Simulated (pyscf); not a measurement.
Thermochemistry of product channels of `[NH2][InH2]` + `[SH2]` on the singlet surface, in kcal/mol, from ωB97M-D3(BJ)/def2-TZVP energies (ideal gas, 1 atm, RRHO with modes under 100 cm⁻¹ raised to 100, one conformer, R ln 2 for chiral ones without a mode under 150 cm⁻¹). Optimised with ωB97X-D3(BJ)/def2-SVP in PySCF. `[NH2][InH][SH]` keeps one small imaginary mode (21i cm⁻¹), so it isn't a strict minimum; that mode is also counted as 100 cm⁻¹.

```tsv
products	ΔE	ΔH(298 K)	ΔG(600 K)	ΔG(1200 K)
`[NH2][InH][SH]` + `[H][H]`	-15.6	-16.0	-14.4	?
`[NH3]` + `[SH][InH2]`	-19.2	-17.0	-16.6	-15.7
```

### Question
Some entries are withheld; supply them.

### Answer

- `[NH2][InH][SH]` + `[H][H]`, ΔG(1200 K): -14.6

These are energies of the channels, which say nothing of barriers. Elements past Kr carry the def2 core potentials, without spin-orbit coupling.
